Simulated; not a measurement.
A trace of molecular dynamics of C3H6N2O (12 atoms, charge 0, multiplicity 1).

The calculation used RKS PBE0-D4/STO-3G.

* ensemble: NVE (Milne-controlled integrator)
* starting velocities drawn for: 1000 K
* seed: 435184

```json
{"time (fs)": "0.0", "T (K)": "1000", "potential energy less start (eV)": "0.000", "conserved less start (meV/atom)": "0.00"}
{"time (fs)": "5.0", "T (K)": "1042", "potential energy less start (eV)": "0.771", "conserved less start (meV/atom)": "68.77"}
{"time (fs)": "10.0", "T (K)": "1269", "potential energy less start (eV)": "5.613", "conserved less start (meV/atom)": "496.71"}
{"time (fs)": "15.0", "T (K)": "43877", "potential energy less start (eV)": "22.264", "conserved less start (meV/atom)": "6473.84"}
{"time (fs)": "20.0", "T (K)": "70943", "potential energy less start (eV)": "23.775", "conserved less start (meV/atom)": "9515.25"}
{"time (fs)": "25.0", "T (K)": "3340232", "potential energy less start (eV)": "33.919", "conserved less start (meV/atom)": "362517.53"}
{"time (fs)": "30.0", "T (K)": "2286997", "potential energy less start (eV)": "38.224", "conserved less start (meV/atom)": "249425.29"}
{"time (fs)": "35.0", "T (K)": "434660", "potential energy less start (eV)": "40.109", "conserved less start (meV/atom)": "50054.73"}
{"time (fs)": "40.0", "T (K)": "2315344", "potential energy less start (eV)": "40.680", "conserved less start (meV/atom)": "252683.41"}
{"time (fs)": "45.0", "T (K)": "2337281", "potential energy less start (eV)": "54.429", "conserved less start (meV/atom)": "256192.17"}
{"time (fs)": "50.0", "T (K)": "474255", "potential energy less start (eV)": "50.777", "conserved less start (meV/atom)": "55208.78"}
{"time (fs)": "55.0", "T (K)": "2463471", "potential energy less start (eV)": "50.570", "conserved less start (meV/atom)": "269463.35"}
{"time (fs)": "60.0", "T (K)": "2412249", "potential energy less start (eV)": "53.585", "conserved less start (meV/atom)": "264197.11"}
{"time (fs)": "65.0", "T (K)": "480400", "potential energy less start (eV)": "54.012", "conserved less start (meV/atom)": "56140.43"}
{"time (fs)": "70.0", "T (K)": "2455487", "potential energy less start (eV)": "54.311", "conserved less start (meV/atom)": "268915.08"}
{"time (fs)": "75.0", "T (K)": "2408903", "potential energy less start (eV)": "52.248", "conserved less start (meV/atom)": "263725.23"}
{"time (fs)": "80.0", "T (K)": "484168", "potential energy less start (eV)": "52.443", "conserved less start (meV/atom)": "56415.51"}
{"time (fs)": "85.0", "T (K)": "2455251", "potential energy less start (eV)": "55.316", "conserved less start (meV/atom)": "268973.40"}
{"time (fs)": "90.0", "T (K)": "2408576", "potential energy less start (eV)": "55.900", "conserved less start (meV/atom)": "263994.40"}
{"time (fs)": "95.0", "T (K)": "482587", "potential energy less start (eV)": "56.685", "conserved less start (meV/atom)": "56598.69"}
{"time (fs)": "100.0", "T (K)": "2453139", "potential energy less start (eV)": "56.609", "conserved less start (meV/atom)": "268853.66"}
```

Can this run be trusted? Judge the integration.

The conserved energy changed by up to 360000 meV per atom, so the integration failed: the time step of 2.5 fs is too long for the fastest motions that this run met, and the later frames carry no physical meaning.

The run took 2.7 min on 1 thread of Arm Neoverse V1, on a shared host, peak memory 0.11 GiB.
